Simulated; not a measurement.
# 1,2-elimination

Start structure (SiH$_{4}$S$_{2}$, closed shell), relaxed at PBE0-D4/def2-TZVP:

```
7
angstrom
Si -0.1551 -0.3068 0.5135
S 1.5753 -0.7733 -0.6402
S -1.3024 1.3130 -0.2631
H -1.4752 0.7495 -1.4710
H -0.9099 -1.5820 0.5352
H 0.1775 0.1335 1.8889
H 2.0898 0.4661 -0.5633
```

The step: SiH₄S₂ ([SH][SiH2][SH]) → SiH₂S ([SiH2][S]) + H₂S (still joined by a long Si–S bond); bonds formed: S2–H4; bonds broken: S3–H4; bonds weakened to dative contacts: Si1–S2. Program: an electronic-structure code. Basis: def2-TZVPP and def2-QZVPP. Cores are frozen in the correlated methods. Extrapolation: Hartree–Fock as exp(−7.88 √X), correlation as X^−2.97. Energies below are by CCSD(T) at an estimated basis limit (MP2 extrapolated from triple and quadruple zeta, plus CCSD(T) − MP2 in triple zeta).

(1) What are the electronic barrier and the energy of the step, from the start structure to the end structure? (To be estimated.)

The T1 diagnostic stays at or below 0.015.

Results:

(1) The calculation gives: Barrier 38.38 kcal/mol; step energy 32.22 kcal/mol (uphill); reverse barrier, their difference, 6.16 kcal/mol. Barrier and step energy count from the start structure, the reverse barrier from the end structure.

The saddle point: One imaginary mode of 582i cm⁻¹.
```json
{"pair": "S2–H4", "start (Å)": "3.51", "saddle (Å)": "1.46", "end (Å)": "1.35"}
{"pair": "Si1–S2", "start (Å)": "2.13", "saddle (Å)": "2.36", "end (Å)": "2.50"}
{"pair": "S3–H4", "start (Å)": "1.34", "saddle (Å)": "2.03", "end (Å)": "3.38"}
```

Zero-point energy (harmonic, PBE0-D4): ZPE is 22.91 kcal/mol at the start and 21.27 kcal/mol at the saddle, so the barrier goes from 38.38 to 36.74 kcal/mol.

First-order rate constant out of the start structure at 498 K by transition-state theory, with harmonic vibrational free energies alone and no tunnelling: ΔA‡ = 37.70 kcal/mol, so k = (kB T/h) exp(−ΔA‡/kB T) ≈ 10^-4 s⁻¹ (an order of magnitude at best: rotation, the number of equivalent paths and anharmonicity are left out).

Labels in which every atom is bracketed show which atoms are joined, not bond orders.

For scale, one of the runs: CCSD(T)/def2-TZVPP, 182 basis functions, launched by `dft run in.yaml --threads 2 --pin off --events-out ev --progress --plain --max-ram 4352MiB`. The run took 28 s on 2 CPU threads of an Intel Xeon Platinum 8175M (shared host), with 1.6 GiB of host memory at its peak.
